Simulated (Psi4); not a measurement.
# CH3FN2 (SMILES [H]/N=C(/N)F): a chain of runs

We compute a geometry optimisation (MP2/6-311G**), then the harmonic vibrations of CH3FN2. 

The calculation is run with Psi4 1.11.

### Step 1. The system as given

The species is CH3FN2 (7 atoms), meant as a singlet with charge 0. SMILES: `[H]/N=C(/N)F`. Geometry: relaxed at PBE0-D4/def2-TZVP. This is one conformer, not always the lowest. The run starts from this shape.

Bond lengths: N1–C2 1.252 Å, C2–N3 1.356 Å, C2–F4 1.350 Å, N1–H5 1.013 Å, N3–H6 1.005 Å, N3–H7 1.004 Å. Angles: N1–C2–N3 126.2°, N1–C2–F4 124.1°, N3–C2–F4 109.8°, C2–N1–H5 111.7°, C2–N3–H6 115.5°, C2–N3–H7 117.5°, H6–N3–H7 117.2°.

### Step 2. A structure relaxation at MP2/6-311G(d,p) (density fitting, density fitting for correlation) (run 1)

File input.in:

```
memory 1600 mb

molecule {
  0 1
  N     -1.58755892     1.98440140    -0.58505921
  C     -0.47469920    -0.08598254    -0.32200933
  N      1.47039590    -0.56408325     1.27499822
  F     -1.11512739    -2.22005025    -1.56450426
  H     -3.06324605     1.84493962    -1.79712954
  H      2.30773354     0.96678389     2.02351873
  H      2.57853130    -2.05451024     0.88382491
  units au
  symmetry c1
}

set {
  basis        6-311G**
  geom_maxiter 60
  freeze_core  true
}

e_tot = optimize("mp2")
print_variables()
```

On the command line:

```console
$ psi4 -i input.in -o input.out -n 1
```

input.out:

```text
Psi4 1.11 release

gradient() will perform analytic gradient computation.
    SCF Algorithm Type (re)set to DF.

   => Loading Basis Set <=

    Name: 6-311G**
    Role: ORBITAL
    Keyword: BASIS

         ---------------------------------------------------------
                                   SCF
                              RHF Reference
                        1 Threads,   1525 MiB Core
         ---------------------------------------------------------

  ==> Geometry <==

    Molecular point group: c1
    Full point group: C1

    Geometry (in Bohr), charge = 0, multiplicity = 1:

       Center              X                  Y                   Z               Mass
    ------------   -----------------  -----------------  -----------------  -----------------
         N           -1.157343899350     2.348063487537    -0.217370159796    14.003074004430
         C           -0.044484179350     0.277679547537     0.045679720204    12.000000000000
         N            1.900610920650    -0.200421162463     1.642687270204    14.003074004430
         F           -0.684912369350    -1.856388162463    -1.196815209796    18.998403162730
         H           -2.633031029350     2.208601707537    -1.429440489796     1.007825032230
         H            2.737948560650     1.330445977537     2.391207780204     1.007825032230
         H            3.008746320650    -1.690848152463     1.251513960204     1.007825032230

  Running in c1 symmetry.

  Rotational constants: A =      0.36912  B =      0.35804  C =      0.18225 [cm^-1]
  Rotational constants: A =  11065.95310  B =  10733.70357  C =   5463.63570 [MHz]
  Nuclear repulsion =  121.858770987237946

  Charge       = 0
  Multiplicity = 1
  Electrons    = 32
  Nalpha       = 16
  Nbeta        = 16

  ==> Algorithm <==

  SCF Algorithm Type is DF.
  DIIS enabled.
  MOM disabled.
  Fractional occupation disabled.
  Guess Type is SAD.
  Energy threshold   = 1.00e-10
  Density threshold  = 1.00e-10
  Integral threshold = 1.00e-12

  ==> Primary Basis <==

  Basis Set: 6-311G**
    Blend: 6-311G**
    Number of shells: 44
    Number of basis functions: 90
    Number of Cartesian functions: 94
    Spherical Harmonics?: true
    Max angular momentum: 2

   => Loading Basis Set <=

    Name: (6-311G** AUX)
    Role: JKFIT
    Keyword: DF_BASIS_SCF

  ==> Integral Setup <==

  DFHelper Memory: AOs need 0.027 GiB; user supplied 1.118 GiB.
  SCF_SUBTYPE=INCORE selected. In-core MEM_DF algorithm will be used.
  Using in-core AOs.

  ==> MemDFJK: Density-Fitted J/K Matrices <==

    J tasked:                   Yes
    K tasked:                   Yes
    wK tasked:                   No
    Memory [MiB]:              1144
    Algorithm:                 Core
    Schwarz Cutoff:           1E-12
    Mask sparsity (%):       0.8148
    Fitting Condition:        1E-10

   => Auxiliary Basis Set <=

  Basis Set: (6-311G** AUX)
    Blend: CC-PVTZ-JKFIT
    Number of shells: 130
    Number of basis functions: 406
    Number of Cartesian functions: 489
    Spherical Harmonics?: true
    Max angular momentum: 4

  Minimum eigenvalue in the overlap matrix is 3.2696903006E-03.
  Reciprocal condition number of the overlap matrix is 6.0999571862E-04.
    Using symmetric orthogonalization.

  ==> Pre-Iterations <==

  SCF Guess: Superposition of Atomic Densities via on-the-fly atomic UHF (no occupation information).

   -------------------------
    Irrep   Nso     Nmo
   -------------------------
     A         90      90
   -------------------------
    Total      90      90
   -------------------------

  ==> Iterations <==

                           Total Energy        Delta E     RMS |[F,P]|

   @DF-RHF iter SAD:  -247.33649524886394   -2.47336e+02   0.00000e+00
   @DF-RHF iter   1:  -247.87572325342606   -5.39228e-01   6.38735e-03 ADIIS/DIIS
   @DF-RHF iter   2:  -247.97704364693507   -1.01320e-01   3.64673e-03 ADIIS/DIIS
   @DF-RHF iter   3:  -248.01657201918133   -3.95284e-02   5.46383e-04 ADIIS/DIIS
   @DF-RHF iter   4:  -248.01826869341781   -1.69667e-03   2.39725e-04 ADIIS/DIIS
   @DF-RHF iter   5:  -248.01856125615259   -2.92563e-04   5.66926e-05 DIIS
   @DF-RHF iter   6:  -248.01859969839992   -3.84422e-05   2.51913e-05 DIIS
   @DF-RHF iter   7:  -248.01860574559637   -6.04720e-06   8.58510e-06 DIIS
   @DF-RHF iter   8:  -248.01860659181193   -8.46216e-07   2.69547e-06 DIIS
   @DF-RHF iter   9:  -248.01860665708682   -6.52749e-08   1.06575e-06 DIIS
   @DF-RHF iter  10:  -248.01860666478137   -7.69455e-09   2.79792e-07 DIIS
   @DF-RHF iter  11:  -248.01860666538838   -6.07002e-10   4.92346e-08 DIIS
   @DF-RHF iter  12:  -248.01860666541239   -2.40163e-11   1.03956e-08 DIIS
   @DF-RHF iter  13:  -248.01860666541364   -1.25056e-12   2.36082e-09 DIIS
   @DF-RHF iter  14:  -248.01860666541333    3.12639e-13   7.32910e-10 DIIS
   @DF-RHF iter  15:  -248.01860666541324    8.52651e-14   3.17371e-10 DIIS
   @DF-RHF iter  16:  -248.01860666541378   -5.40012e-13   8.84092e-11 DIIS
  Energy and wave function converged.

  ==> Post-Iterations <==

    Orbital Energies [Eh]
    ---------------------

    Doubly Occupied:

       1A    -26.320892     2A    -15.588821     3A    -15.529301
       4A    -11.403019     5A     -1.649354     6A     -1.273327
       7A     -1.177705     8A     -0.860074     9A     -0.773266
      10A     -0.738328    11A     -0.715244    12A     -0.664807
      13A     -0.630724    14A     -0.529303    15A     -0.457200
      16A     -0.390249

    Virtual:

[... 16 lines left out ...]
    Nuclear Repulsion Energy =            121.8587709872379463
[... 19 lines left out ...]
 Dipole Z            :         -1.6287834            1.6932425            0.0644590
[... 133 lines left out ...]
	 Singles Energy            =      -0.0000000000000000 [Eh]
[... 10 lines left out ...]
	 SCS Opposite-Spin Energy  =      -0.6090099161786316 [Eh]
[... 63 lines left out ...]
	  Convergence Criteria     1.00e-06 *    3.00e-04 *             o    1.20e-03 *             o~
[... 125 lines left out ...]
   @DF-RHF iter   4:  -248.01747452939401   -1.48358e-06   5.15902e-06 DIIS
[... 5 lines left out ...]
   @DF-RHF iter  10:  -248.01747473071211   -1.84741e-12   3.89108e-09 DIIS
[... 13 lines left out ...]
  @DF-RHF Final Energy:  -248.01747473071222
[... 22 lines left out ...]
 Dipole Y            :         -2.2400541            1.8516698           -0.3883843
[... 62 lines left out ...]
	 Singles Energy            =      -0.0000000000000000 [Eh]
[... 10 lines left out ...]
	 SCS Opposite-Spin Energy  =      -0.6106074655230400 [Eh]
[... 63 lines left out ...]
	  Convergence Criteria     1.00e-06 *    3.00e-04 *             o    1.20e-03 *             o
[... 83 lines left out ...]
   @DF-RHF iter   4:  -248.01697740603538   -2.19318e-06   4.46621e-06 DIIS
[... 5 lines left out ...]
   @DF-RHF iter  10:  -248.01697763633766   -5.74119e-12   7.37466e-09 DIIS
[... 8 lines left out ...]
    Final Occupation by Irrep:
[... 27 lines left out ...]
 Dipole X            :         -1.1718049            1.9211216            0.7493168
[... 62 lines left out ...]
	 Reference Energy          =    -248.0169776363384813 [Eh]
[... 10 lines left out ...]
	 SCS Same-Spin Energy      =      -0.0610588298005400 [Eh]
[... 62 lines left out ...]
	   Step    Total Energy     Delta E     Max Force     RMS Force      Max Disp      RMS Disp
[... 84 lines left out ...]
   @DF-RHF iter   3:  -248.01695892297855   -4.18095e-06   1.32068e-05 DIIS
[... 5 lines left out ...]
   @DF-RHF iter   9:  -248.01695994907772   -1.47793e-11   1.76042e-08 DIIS
[... 8 lines left out ...]
    Final Occupation by Irrep:
[... 27 lines left out ...]
 Dipole X            :         -1.1788263            1.9320802            0.7532539
[... 62 lines left out ...]
	 Reference Energy          =    -248.0169599490816381 [Eh]
[... 10 lines left out ...]
	 SCS Same-Spin Energy      =      -0.0610528569815002 [Eh]
[... 62 lines left out ...]
	   Step    Total Energy     Delta E     Max Force     RMS Force      Max Disp      RMS Disp
[... 84 lines left out ...]
   @DF-RHF iter   3:  -248.01712559443300   -7.85738e-07   3.37594e-06 DIIS
[... 5 lines left out ...]
   @DF-RHF iter   9:  -248.01712565771956   -1.67688e-12   4.17622e-09 DIIS
[... 8 lines left out ...]
    Final Occupation by Irrep:
[... 27 lines left out ...]
 Dipole X            :         -1.1893192            1.9357891            0.7464699
[... 62 lines left out ...]
	 Reference Energy          =    -248.0171256577195891 [Eh]
[... 10 lines left out ...]
	 SCS Same-Spin Energy      =      -0.0610419758119049 [Eh]
[... 62 lines left out ...]
	   Step    Total Energy     Delta E     Max Force     RMS Force      Max Disp      RMS Disp
[... 84 lines left out ...]
   @DF-RHF iter   3:  -248.01713820318486   -1.88766e-07   2.89226e-06 DIIS
[... 5 lines left out ...]
   @DF-RHF iter   9:  -248.01713826868487   -1.19371e-12   4.32722e-09 DIIS
[... 13 lines left out ...]
  @DF-RHF Final Energy:  -248.01713826868510
[... 22 lines left out ...]
 Dipole Y            :         -2.2291892            1.8797057           -0.3494835
[... 62 lines left out ...]
	 Singles Energy            =      -0.0000000000000000 [Eh]
[... 10 lines left out ...]
	 SCS Opposite-Spin Energy  =      -0.6111690641160633 [Eh]
[... 63 lines left out ...]
	  Convergence Criteria     1.00e-06 *    3.00e-04 *             o    1.20e-03 *             o
[... 83 lines left out ...]
   @DF-RHF iter   4:  -248.01714847940755   -4.17268e-09   1.86581e-07 DIIS
[... 5 lines left out ...]
   @DF-RHF iter  10:  -248.01714847989885   -1.98952e-13   2.73684e-10 DIIS
[... 36 lines left out ...]
    One-Electron Energy =                -580.8901295680374233
[... 47 lines left out ...]
  Reference energy  = -248.017148479898765
[... 34 lines left out ...]
	 Opposite-Spin Energy      =      -0.5092985646710572 [Eh]
[... 10 lines left out ...]
	 SCS Total Energy          =    -248.6893463094765480 [Eh]
[... 2 lines left out ...]
  -Total Gradient:
     Atom            X                  Y                   Z
    ------   -----------------  -----------------  -----------------
       1        0.000000967106    -0.000053907937     0.000002818979
       2       -0.000038730769     0.000046660741    -0.000008593505
       3        0.000006382210     0.000020720821     0.000002139998
       4       -0.000001781334    -0.000009223485    -0.000009736586
       5        0.000005539661     0.000012485668    -0.000002446607
       6        0.000020605529    -0.000004477647     0.000009064154
       7        0.000007017597    -0.000012258161     0.000006753569

	total time  =          3 seconds =       0.05 minutes

    			-----------------------------------------

    			 OPTKING 3.0: for geometry optimizations

    			        with contributions from

    			-----------------------------------------

	                            ===> Fragment 1 <==

	 Z (Atomic Numbers)          Masses                          Geom
	       7.000000            14.003074         -1.12313634  2.38494693 -0.23709343
	       6.000000            12.000000         -0.04262447  0.27681111  0.03600931
	       7.000000            14.003074          1.87632482 -0.23275312  1.70063255
	       9.000000            18.998403         -0.69832266 -1.86308401 -1.20962969
	       1.000000             1.007825         -2.58594752  2.20684084 -1.46893926
	       1.000000             1.007825          2.73488998  1.33984574  2.34805019
	       1.000000             1.007825          3.05752185 -1.62516389  1.15980866

	 - Coordinate -           - BOHR/RAD -       - ANG/DEG -
	 R(1,2)           =         2.384602           1.261877
	 R(1,5)           =         1.920672           1.016376
	 R(2,3)           =         2.590944           1.371069
[... 15 lines of this table left out ...]
	 D(4,2,3,7)       =         0.540227          30.952749

	        --- Internal Coordinate Step in ANG or DEG, aJ/ANG or AJ/DEG ---
	-------------------------------------------------------------------------------
	           Coordinate      Previous         Force          Change          New
	           ----------      --------        ------          ------        ------
	               R(1,2)       1.26188        0.00033        0.00002       1.26190
	               R(1,5)       1.01638        0.00003        0.00001       1.01638
	               R(2,3)       1.37107       -0.00030        0.00000       1.37107
[... 15 lines of this table left out ...]
	           D(4,2,3,7)      30.95275        0.00000        0.06247      31.01522
	-------------------------------------------------------------------------------

	                                 ==> Convergence Check <==

	Measures of convergence in internal coordinates in au.

	Criteria marked as inactive (o), active & met (*), and active & unmet ( ).

	----------------------------------------------------------------------------------------------
	   Step    Total Energy     Delta E     Max Force     RMS Force      Max Disp      RMS Disp
	----------------------------------------------------------------------------------------------
	  Convergence Criteria     1.00e-06 *    3.00e-04 *             o    1.20e-03 *             o
	----------------------------------------------------------------------------------------------
	     7    -248.70956570   -1.92e-07 *    3.96e-05 *    1.64e-05 o    1.09e-03 *    3.93e-04 o  ~
	----------------------------------------------------------------------------------------------

Next Geometry in Ang
	Fragment 1 (Ang)

	    N  -0.5940433255   1.2621195776  -0.1256118007
	    C  -0.0225253405   0.1463979629   0.0190471342
	    N   0.9928236155  -0.1233385152   0.9000409541
	    F  -0.3697603357  -0.9859835154  -0.6399283950
	    H  -1.3683252445   1.1678197051  -0.7772455805
	    H   1.4468740649   0.7090075483   1.2426221980
	    H   1.6182222520  -0.8597242961   0.6134436627

    Final optimized geometry and variables:
    Molecular point group: c1
    Full point group: C1

    Geometry (in Bohr), charge = 0, multiplicity = 1:

    N           -1.123136340958     2.384946933482    -0.237093427980
    C           -0.042624467083     0.276811108116     0.036009305556
    N            1.876324821319    -0.232753120019     1.700632550479
    F           -0.698322659532    -1.863084013262    -1.209629689162
    H           -2.585947519846     2.206840841296    -1.468939260380
    H            2.734889977292     1.339845737872     2.348050190960
    H            3.057521854643    -1.625163885368     1.159808662797

  Variable Map:
  ----------------------------------------------------------------------------
  "CURRENT CORRELATION ENERGY"           =>      -0.692417220589
  "CURRENT ENERGY"                       =>    -248.709565700487
  "CURRENT REFERENCE ENERGY"             =>    -248.017148479899
  "CUSTOM SCS-MP2 CORRELATION ENERGY"    =>      -0.672197829578
  "CUSTOM SCS-MP2 TOTAL ENERGY"          =>    -248.689346309477
  "DD SOLVATION ENERGY"                  =>       0.000000000000
  "HF KINETIC ENERGY"                    =>     247.815007945139
  "HF POTENTIAL ENERGY"                  =>    -495.832156425038
  "HF TOTAL ENERGY"                      =>    -248.017148479899
  "HF VIRIAL RATIO"                      =>       2.000815691255
  "MP2 CORRELATION ENERGY"               =>      -0.692417220589
  "MP2 DOUBLES ENERGY"                   =>      -0.692417220589
  "MP2 OPPOSITE-SPIN CORRELATION ENERGY" =>      -0.509298564671
  "MP2 SAME-SPIN CORRELATION ENERGY"     =>      -0.183118655918
  "MP2 SINGLES ENERGY"                   =>      -0.000000000000
  "MP2 TOTAL ENERGY"                     =>    -248.709565700487
  "NUCLEAR REPULSION ENERGY"             =>     121.142277746304
  "ONE-ELECTRON ENERGY"                  =>    -580.890129568037
  "OPTIMIZATION ITERATIONS"              =>       7.000000000000
  "PCM POLARIZATION ENERGY"              =>       0.000000000000
  "PE ENERGY"                            =>       0.000000000000
  "SCF ITERATION ENERGY"                 =>    -248.017148479899
  "SCF ITERATIONS"                       =>      11.000000000000
  "SCF TOTAL ENERGY"                     =>    -248.017148479899
  "SCS-MP2 CORRELATION ENERGY"           =>      -0.672197829578
  "SCS-MP2 TOTAL ENERGY"                 =>    -248.689346309477
  "TWO-ELECTRON ENERGY"                  =>     211.730703341834

  Array Variable Map:
  ----------------------------------------------------------------------------
  "CURRENT DIPOLE"                       =>       0.742515145603 ... -0.032984834214 1 by 3
  "CURRENT GRADIENT"                     =>       0.000000967106 ... 0.000006753569 7 by 3
  "MP2 TOTAL GRADIENT"                   =>       0.000000967106 ... 0.000006753569 7 by 3
  "SCF DIPOLE"                           =>       0.742515145603 ... -0.032984834214 1 by 3
  "SCF TOTAL ENERGIES"                   =>    -248.017374155621 ... -248.017148479899 1 by 12

    Psi4 run time: 0:00:30.36

[set-up sections that repeat, and orbital energies of the middle runs, are left out above]
```

Standard output:

```text
Optimizer: Optimization complete!
```

It took 32 s on 1 thread of AMD EPYC 7R43 (Zen 3), shared host; peak memory 0.26 GiB.

Step by step:

```
step  energy from the first frame kept (eV)  largest force (eV/Å)
   0                                 0.0000                0.8702
   1                                -0.0136                0.1789
   2                                -0.0168                0.1412
   3                                -0.0174                0.1725
   4                                -0.0181                0.0264
   5                                -0.0181                0.0075
   6                                -0.0181                0.0031
```

After the run. Bond lengths: N1–C2 1.262 Å, C2–N3 1.371 Å, C2–F4 1.355 Å, N1–H5 1.016 Å, N3–H6 1.008 Å, N3–H7 1.008 Å. Angles: N1–C2–N3 125.7°, N1–C2–F4 124.5°, N3–C2–F4 109.7°, C2–N1–H5 109.7°, C2–N3–H6 112.9°, C2–N3–H7 114.9°, H6–N3–H7 114.9°.

### Step 3. Vibrational wavenumbers at MP2/6-311G(d,p) (density fitting, density fitting for correlation) (run 2)

File job.in:

```
memory 1600 mb

molecule {
  0 1
  N     -1.55335109     2.02128508    -0.60478228
  C     -0.47283971    -0.08685181    -0.33167906
  N      1.44610914    -0.59641457     1.33294289
  F     -1.12853688    -2.22674555    -1.57731849
  H     -3.01616163     1.84317839    -1.83662860
  H      2.30467408     0.97618338     1.98036117
  H      2.62730702    -1.98882525     0.79212028
  units au
  symmetry c1
}

set globals {
  basis 6-311G**
  t 298.15
  freeze_core true
  rotational_symmetry_number 1
}

frequencies('mp2')
```

On the command line:

```console
$ psi4 -i job.in -o job.out -n 1
```

job.out, shortened:

```text
[...]
  Running in c1 symmetry.
[...]
  Nuclear repulsion =  121.142303623800288
[...]
  Multiplicity = 1
[...]
  Nalpha       = 16
  Nbeta        = 16
[...]
    Number of basis functions: 90
[...]
   @DF-RHF iter   1:  -247.87163185426527   -5.87907e-01   6.41421e-03 ADIIS/DIIS
[...]
   @DF-RHF iter  17:  -248.01712044520622    1.70530e-13   4.28002e-11 DIIS
[...]
  @DF-RHF Final Energy:  -248.01712044520622
   => Energetics <=
    Nuclear Repulsion Energy =            121.1371695686370487
    One-Electron Energy =                -580.8810398054388315
    Two-Electron Energy =                 211.7267497915955801
    Total Energy =                       -248.0171204452062170
[...]
  -Total Gradient:
     Atom            X                  Y                   Z
    ------   -----------------  -----------------  -----------------
       1        0.000024456166    -0.000063597944     0.000024511078
       2       -0.000029965140    -0.000116972571    -0.000079870212
       3       -0.000454277176     0.000113983780     0.000011266905
       4       -0.000032134115    -0.000015061062    -0.000009352997
       5        0.000019493291     0.000012513111    -0.000008345960
       6        0.000282469437     0.000469269292     0.000307943801
       7        0.000189957538    -0.000400134605    -0.000246152615
[...]
  ==> Harmonic Vibrational Analysis <==
[...]
  Freq [cm^-1]                 383.6508            503.2117            542.8435
[...]
  IR activ [km/mol]            42.2133              5.1353             24.5857
[...]
  Freq [cm^-1]                 599.7366            732.3386            814.6843
[...]
  IR activ [km/mol]            263.7292            109.9092            103.3189
[...]
  Freq [cm^-1]                 917.7243           1102.2426           1164.3467
[...]
  IR activ [km/mol]            80.1355             100.6967            22.3688
[...]
  Freq [cm^-1]                1404.1437           1638.5874           1826.2178
[...]
  IR activ [km/mol]            202.2973            79.9029             571.0939
[...]
  Freq [cm^-1]                3597.3582           3634.4427           3755.8592
[...]
  IR activ [km/mol]            25.2066             46.3137             54.4372
[...]
  Total E_0, Enthalpy at 0 [K]                                                         -248.65803950 [Eh]
[...]
  Total H, Enthalpy at  298.15 [K]                                                     -248.65308061 [Eh]
[...]
```

Standard output:

```text
Warning: used thermodynamics relations inappropriate for low-frequency modes: ['383.6508' '503.2117' '542.8435' '599.7366']
```

Wall time 2.3 min (1 thread of AMD EPYC 7R43 (Zen 3), shared host); peak memory 0.27 GiB.

(Continued in part 2 of 2.)
